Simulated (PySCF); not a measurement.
# doublet MgO− at 6 levels

Aim: a comparison of 6 runs (U-wB97X/aug-cc-pVTZ, UB2PLYP/aug-cc-pVTZ, UBHLYP/aug-cc-pVTZ, UCAM-B3LYP/aug-cc-pVTZ, UPBE0/aug-cc-pVTZ, USCS-MP2/aug-cc-pVTZ) of doublet MgO−. 

Program for the calculation: PySCF 2.14.0.

2 further runs of the same task are left out: 1 that didn't finish, 1 set aside as unsound or not needed.

## Step 1: The molecule

The species is MgO− (2 atoms), meant as a doublet with charge -1. SMILES of the parent species: `[O]=[Mg]`. Geometry: relaxed at PBE0-D4/def2-TZVP. That shape belongs to the parent species and isn't relaxed for this state.

Bond lengths: O1–Mg2 1.733 Å.

## Step 2: The energy at U-wB97X/aug-cc-pVTZ (run 1)

input.py reads:

```python
from pyscf import gto, dft

system = gto.M(
    atom='''
O    0.000000   0.000000  -0.045320
Mg   0.000000   0.000000   1.687290
''',
    verbose=3,
    charge=-1,
    basis='aug-cc-pvtz',
    spin=1,
    max_memory=1860,
)

mf = dft.UKS(system)
mf.xc = 'wb97x'
mf.grids.level = 5
mf.conv_tol = 1e-10
mf.kernel()
if not mf.converged:
    mf = mf.newton().run(mf.mo_coeff, mf.mo_occ)

energy = mf.e_tot
print('Final energy', energy)
```

Started as:

```sh
$ OMP_NUM_THREADS=1 python input.py
```

Standard output:

```text
WARN: HOMO -0.193013493283075 >= LUMO -0.193013493283072

converged SCF energy = -275.283402712985  <S^2> = 0.76458779  2S+1 = 2.014535
Final energy -275.2834027129846
```

Wall time 55 s (1 thread of Intel Xeon Platinum 8259CL at 2.50GHz (Skylake/Cascade Lake), shared host); peak memory 0.46 GiB.

## Step 3: A single-point energy at UB2PLYP/aug-cc-pVTZ (run 2)

input.py reads:

```python
from pyscf import gto, dft, mp

mol = gto.Mole()
mol.atom = '''
O        0.000000       0.000000      -0.045320
Mg       0.000000       0.000000       1.687290
'''
mol.charge = -1
mol.basis = 'aug-cc-pvtz'
mol.verbose = 3
mol.spin = 1
mol.max_memory = 1860
mol.build()

ks = dft.UKS(mol)
ks.xc = '0.53*HF + 0.47*B88, 0.73*LYP'
ks.conv_tol = 1e-10
ks.grids.level = 5
ks.kernel()
if not ks.converged:
    ks = ks.newton().run(ks.mo_coeff, ks.mo_occ)

pt = mp.MP2(ks, frozen=2).run()
energy = ks.e_tot + 0.27 * pt.e_corr
print('PT2 part  %.8f' % (0.27 * pt.e_corr))
print(f'total energy: {energy:.8f} hartree')
```

Started as:

```sh
$ OMP_NUM_THREADS=1 python input.py
```

Standard output:

```text
converged SCF energy = -275.058661014417  <S^2> = 0.79817157  2S+1 = 2.047605
E(UMP2) = -275.459618110068  E_corr = -0.400957095651246
E(SCS-UMP2) = -275.445165814465  E_corr = -0.386504800048854
PT2 part  -0.10825842
total energy: -275.16691943 hartree
```

It took 22 s on 1 thread of Intel Xeon Platinum 8259CL at 2.50GHz (Skylake/Cascade Lake), shared host; peak memory 0.46 GiB.

Runs 3 to 4 aren't shown in full; the table further down has their settings and results.

## Step 4: A single-point energy at UPBE0/aug-cc-pVTZ (run 5)

calc.py reads:

```python
from pyscf import gto, dft

mol = gto.Mole()
mol.atom = 'O -0.000000 -0.000000 -0.045320; Mg 0.000000 0.000000 1.687290'
mol.basis = 'aug-cc-pvtz'
mol.spin = 1
mol.max_memory = 1860
mol.verbose = 3
mol.charge = -1
mol.build()

mf = dft.UKS(mol)
mf.xc = 'pbe0'
mf.conv_tol = 1e-10
mf.grids.level = 5
mf.kernel()
if not mf.converged:
    mf = mf.newton().run(mf.mo_coeff, mf.mo_occ)

e_tot = mf.e_tot
print(f'total energy: {e_tot:.8f} hartree')
```

Started as:

```sh
$ OMP_NUM_THREADS=1 python calc.py
```

Standard output:

```text
converged SCF energy = -275.129007910458  <S^2> = 0.76479409  2S+1 = 2.0147398
total energy: -275.12900791 hartree
```

Run time: 19 s. Hardware: 1 thread of Intel Xeon Platinum 8259CL at 2.50GHz (Skylake/Cascade Lake), shared host; peak memory 0.46 GiB.

## Step 5: The energy at USCS-MP2/aug-cc-pVTZ (run 6)

input.py reads:

```python
from pyscf import gto, mp

system = gto.Mole()
system.atom = '''
O    0.000000   0.000000  -0.045320
Mg   0.000000   0.000000   1.687290
'''
system.charge = -1
system.verbose = 3
system.basis = 'aug-cc-pvtz'
system.max_memory = 1860
system.spin = 1
system.build()

hf = system.UHF()
hf.conv_tol = 1e-10
hf.kernel()
if not hf.converged:
    hf = hf.newton().run(hf.mo_coeff, hf.mo_occ)

pt = mp.MP2(hf, frozen=2).run()
e_tot = hf.e_tot + 1.2 * pt.e_corr_os + pt.e_corr_ss / 3
print('E = %.10f Eh' % e_tot)
```

Started as:

```sh
$ OMP_NUM_THREADS=1 python input.py
```

Standard output:

```text
SCF not converged.
SCF energy = -274.448108679213 after 50 cycles  <S^2> = 0.77250682  2S+1 = 2.0223816
converged SCF energy = -274.47000608466  <S^2> = 0.81873733  2S+1 = 2.0675951
E(UMP2) = -274.739523257543  E_corr = -0.269517172883048
E(SCS-UMP2) = -274.736973871962  E_corr = -0.266967787301562
E = -274.7369738720 Eh
```

It took 15 s on 1 thread of Intel Xeon Platinum 8259CL at 2.50GHz (Skylake/Cascade Lake), shared host; peak memory 0.24 GiB.

## Step 6: Overview of the runs

| run | level | frozen core orbitals | integration grid | energy (Eh) | HOMO energy (eV) | LUMO energy (eV) | ⟨S²⟩ | wall time |
| --- | --- | --- | --- | --- | --- | --- | --- | --- |
| 1 | U-wB97X/aug-cc-pVTZ | – | 5 | -275.283403 | -1.92 | 2.58 | 0.765 | 55 s |
| 2 | UB2PLYP/aug-cc-pVTZ | 2 | 5 | -275.166919 | -0.45 | 2.34 | 0.798 | 22 s |
| 3 | UBHLYP/aug-cc-pVTZ | – | 5 | -275.270401 | -0.52 | 2.29 | 0.787 | 18 s |
| 4 | UCAM-B3LYP/aug-cc-pVTZ | – | 5 | -275.295901 | -1.09 | 2.26 | 0.766 | 35 s |
| 5 | UPBE0/aug-cc-pVTZ | – | 5 | -275.129008 | -0.16 | 2.09 | 0.765 | 19 s |
| 6 | USCS-MP2/aug-cc-pVTZ | 2 | – | -274.736974 | -0.79 | 2.54 | 0.819 | 15 s |

## Step 7: Outcome

| quantity | value |
| --- | --- |
| run 6: total energy | -274.73697 Eh |
| run 6: HOMO energy (Hartree–Fock orbitals) (highest over α and β) | -0.79 eV |
| run 6: LUMO energy (Hartree–Fock orbitals) (lowest over α and β) | 2.54 eV |
| run 6: correlation energy (2 core orbitals frozen) | -267.0 mEh |
| run 6: ⟨S²⟩ of the reference determinant | 0.819 |

**Reading.** Totals of different functionals can't be ranked against each other. All runs together took 2.7 min, the longest 55 s.
